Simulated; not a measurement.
A run for the program: R-CCSD(T)/aug-cc-pV(D+d)Z on CH3Cl (SMILES CCl) with ghost functions. Files ending in .json are basis or fitting sets from the Basis Set Exchange.

Input:
```yaml
crystal:
  periodic: [false, false, false]
  atoms:
    - {symbol: C, position_ang: [0.81335866, -0.91818991, 3.15372680]}
    - {symbol: Cl, position_ang: [-0.80684212, -0.13327769, 3.26394450]}
    - {symbol: H, position_ang: [1.12211754, -0.88621152, 2.11360810]}
    - {symbol: H, position_ang: [1.49663495, -0.35831388, 3.78421931]}
    - {symbol: H, position_ang: [0.71138526, -1.93975519, 3.50586540]}
basis:
  gaussian:
    orbitals: aug-cc-pV_D+d_Z.json
    ghost_atoms:
      - {symbol: O, position_ang: [0.14541781, 0.25791158, 0.11241167]}
      - {symbol: H, position_ang: [-0.43692279, 0.42195430, 0.86624213]}
      - {symbol: H, position_ang: [-0.41687628, -0.13738397, -0.56120688]}
magnetization: {spin_polarized: false}
correlation: {method: ccsd_t, electrons: outside_noble_gas}
scf: {lower_state_search: off}
```

Question: Give the final energy of this run.

Answer: -499.4727 hartree (reference determinant -499.1242, T1 diagnostic 0.008).

Question: How many basis functions does it have, and what does it roughly cost on one machine?

Answer: 123 functions; roughly 10 core-seconds.
